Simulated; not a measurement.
Pulling on the C1–N2 bond in CN (multiplicity 2 held). Energies count from the point at 1.162 Å.


Restricted levels (R-, RO-) in cc, def2 and unpolarised 6-31G sets keep to the state of the molecule at rest. U- levels take the lowest unrestricted solution at each point, which mixes spins at long bonds. Curves can end on different states.

The values were computed with an electronic-structure code.

Energies in kcal/mol.

```tsv
R (Å)	RO-PBE/cc-pVTZ	U-PBE/cc-pVTZ	RO-wB97X-V/cc-pVTZ	U-wB97X-V/cc-pVTZ
0.930	128.7	128.7	121.2	121.6
1.046	26.6	26.6	22.7	22.9
1.162	0.0	0.0	0.0	0.0
1.278	10.1	10.1	14.1	13.9
1.395	36.3	36.2	44.1	37.2
1.569	83.5	76.8	96.7	77.1
1.743	127.3	111.6	146.4	112.6
2.034	183.4	153.4	214.1	149.6
2.324	220.7	176.5	263.5	165.0
2.673	248.6	188.7	295.2	170.9
3.138	268.6	194.3	318.2	173.3
3.719	278.8	196.4	334.6	174.4
4.649	283.4	197.1	348.9	174.8
```

Doubts at one or more of the structures used: a restricted determinant that unrestricted orbitals would lower (RO-PBE/cc-pVTZ, RO-wB97X-V/cc-pVTZ); a spin-contaminated determinant (U-PBE/cc-pVTZ, U-wB97X-V/cc-pVTZ).
